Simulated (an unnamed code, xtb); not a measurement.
Species: CH₂N, charge 0, multiplicity 2. It need not be the lowest isomer of its formula. SMILES: C=[N]

Atoms: N1, C2, H3, H4. Bonds: N1-C2, C2-H3, C2-H4.

Optimised bond lengths (Å) and angles (degrees) at several levels: GFN-FF with xtb; GFN2-xTB with xtb; PBE/def2-TZVP with the unnamed code.

```json
[
 {"coordinate": "N1-C2", "GFN-FF": "(withheld)", "GFN2-xTB": "1.214", "PBE/def2-TZVP": "1.245"},
 {"coordinate": "C2-H3", "GFN-FF": "(withheld)", "GFN2-xTB": "1.097", "PBE/def2-TZVP": "1.109"},
 {"coordinate": "N1-C2-H3", "GFN-FF": "(withheld)", "GFN2-xTB": "123.9", "PBE/def2-TZVP": "121.9"},
 {"coordinate": "H3-C2-H4", "GFN-FF": "(withheld)", "GFN2-xTB": "112.2", "PBE/def2-TZVP": "116.2"}
]
```

Question: Fill in the missing entries.

Answer: 
- N1-C2, GFN-FF: 1.202
- C2-H3, GFN-FF: 1.075
- N1-C2-H3, GFN-FF: 120.1
- H3-C2-H4, GFN-FF: 119.9
